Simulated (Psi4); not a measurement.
# HOF (hypofluorous acid) at wB97X-D/def2-TZVPP (sweep point 4)

What is the vertical ionisation energy of HOF (hypofluorous acid) at wB97X-D/def2-TZVPP (sweep point 4)? 

The results are computed with Psi4 1.11.

## 1. The structure to begin with

HOF has 3 atoms, charge 0, and is taken as a singlet. As SMILES, `OF`. The shape is that of a GFN2-xTB optimisation.

Bond lengths: O1–F2 1.386 Å, O1–H3 0.971 Å. Angles: F2–O1–H3 102.3°.

## 2. The energy at wB97X-D/def2-TZVPP (sweep point 4)

The input, fho.in:

```
memory 1.6 GB

molecule {
  0 1
  O      0.414430    -0.197140     0.208800
  F     -0.212000     1.020440    -0.004820
  H     -0.202430    -0.823300    -0.203980
  symmetry c1
}

set {
  basis                def2-TZVPP
  puream               true
  scf_type             pk
  dft_radial_points    99
  dft_spherical_points 590
}

energy_value, wavefunction = energy('wb97x-d', return_wfn=True)
```

On the command line:

```bash
$ psi4 fho.in fho.out -n 1
```

fho.out:

```text
[...]
  Running in c1 symmetry.
[...]
  Nuclear repulsion =   34.420598141556617
[...]
  Multiplicity = 1
[...]
  Nalpha       = 9
  Nbeta        = 9
[...]
    Number of basis functions: 76
[...]
   @RKS iter   1:  -175.51722402685829   -4.24735e-01   4.81094e-03 ADIIS/DIIS
[...]
   @RKS iter   8:  -175.56353246612289   -4.12493e-08   6.21941e-07 DIIS
[...]
    Orbital Energies [Eh]
    ---------------------
    Doubly Occupied:
       1A    -24.853928     2A    -19.358708     3A     -1.374063
       4A     -1.072915     5A     -0.674680     6A     -0.596847
       7A     -0.577077     8A     -0.473567     9A     -0.406635
[...]
  @RKS Final Energy:  -175.56353246612289
   => Energetics <=
    Nuclear Repulsion Energy =             34.4205981415566171
    One-Electron Energy =                -311.8706413668162440
    Two-Electron Energy =                 115.5266740289562932
    DFT Exchange-Correlation Energy =     -13.6401195556345662
    Empirical Dispersion Energy =          -0.0000437141850377
    VV10 Nonlocal Energy =                  0.0000000000000000
    Total Energy =                       -175.5635324661229220
[...]
 Multipole Moments:
 ------------------------------------------------------------------------------------
     Multipole            Electronic (a.u.)      Nuclear  (a.u.)        Total (a.u.)
 ------------------------------------------------------------------------------------
 L = 1.  Multiply by 2.5417464519 to convert [e a0] to [Debye]
 Dipole X            :         -0.3565199           -0.0795225           -0.4360424
 Dipole Y            :          1.1005952           -1.7430680           -0.6424728
 Dipole Z            :          0.0000000            0.0000000            0.0000000
 Magnitude           :                                                    0.7764691
[...]
```

Run time: 5.7 s. Hardware: 1 thread of Intel Xeon Platinum 8488C (Sapphire Rapids), shared host; peak memory 0.65 GiB.

## 3. The doublet cation

The input, input.in:

```
memory 1600 MB

molecule {
  1 2
  O      0.414430    -0.197140     0.208800
  F     -0.212000     1.020440    -0.004820
  H     -0.202430    -0.823300    -0.203980
  symmetry c1
}

set {
  basis def2-TZVPP
  reference uks
  puream true
  scf_type pk
  dft_radial_points 99
  dft_spherical_points 590
  maxiter 150
}

energy_value = energy("wb97x-d")
```

On the command line:

```bash
$ psi4 -i input.in -o input.out -n 1
```

input.out:

```text
[...]
  Running in c1 symmetry.
[...]
  Nuclear repulsion =   34.420598141556617
[...]
  Multiplicity = 2
[...]
  Nalpha       = 9
  Nbeta        = 8
[...]
    Number of basis functions: 76
[...]
   @UKS iter   1:  -175.04121885184813    5.12699e-02   4.67272e-03 DIIS/ADIIS
[...]
   @UKS iter  11:  -175.09574756510168   -5.65614e-08   5.53279e-07 DIIS
[...]
   @S^2 Observed:                7.542273249E-01
[...]
    Orbital Energies [Eh]
    ---------------------
    Alpha Occupied:
       1A    -25.316135     2A    -19.880818     3A     -1.818341
       4A     -1.534441     5A     -1.106356     6A     -1.040516
       7A     -1.027723     8A     -0.896620     9A     -0.894688
    Alpha Virtual:
      10A     -0.383311    11A     -0.179018    12A      0.127196
      13A      0.169709    14A      0.179765    15A      0.201889
      16A      0.324965    17A      0.336984    18A      0.378860
      19A      0.380767    20A      0.455088    21A      0.568307
      22A      0.657867    23A      0.941319    24A      1.018568
      25A      1.271001    26A      1.379873    27A      1.425582
[...]
  @UKS Final Energy:  -175.09574756510168
   => Energetics <=
    Nuclear Repulsion Energy =             34.4205981415566171
    One-Electron Energy =                -304.0003123391098825
    Two-Electron Energy =                 107.8543077821735778
    DFT Exchange-Correlation Energy =     -13.3702974355369637
    Empirical Dispersion Energy =          -0.0000437141850377
    VV10 Nonlocal Energy =                  0.0000000000000000
    Total Energy =                       -175.0957475651016750
[...]
 Multipole Moments:
 ------------------------------------------------------------------------------------
     Multipole            Electronic (a.u.)      Nuclear  (a.u.)        Total (a.u.)
 ------------------------------------------------------------------------------------
 L = 1.  Multiply by 2.5417464519 to convert [e a0] to [Debye]
 Dipole X            :         -0.2446075           -0.0795225           -0.3241300
 Dipole Y            :          0.5790970           -1.7430680           -1.1639710
 Dipole Z            :          0.0000000            0.0000000            0.0000000
 Magnitude           :                                                    1.2082586
[...]
```

It took 9 s on 1 thread of Intel Xeon Platinum 8488C (Sapphire Rapids), shared host; peak memory 0.65 GiB.

## 4. What came out

At wB97X-D/def2-TZVPP (sweep point 4):

| quantity | value |
| --- | --- |
| singlet HOF: total energy | -175.56353 Eh |
| singlet HOF: dipole moment | 1.97 D |
| singlet HOF: HOMO energy | -11.07 eV |
| singlet HOF: LUMO energy | 1.38 eV |
| singlet HOF: HOMO–LUMO gap | 12.44 eV |
| singlet HOF: dispersion energy | -0.11 kJ/mol |
| doublet cation: total energy | -175.09575 Eh |
| doublet cation: HOMO energy (highest over α and β) | -23.98 eV |
| doublet cation: LUMO energy (lowest over α and β) | -14.41 eV |
| doublet cation: dispersion energy | -0.11 kJ/mol |
| doublet cation: ⟨S²⟩ | 0.754 |
| vertical ionisation energy (to the doublet cation) | 12.729 eV |

Removing an electron at fixed nuclei costs 12.73 eV (1228 kJ/mol). The negative HOMO energy of the first species, 11.07 eV, lies 1.66 eV below that difference.
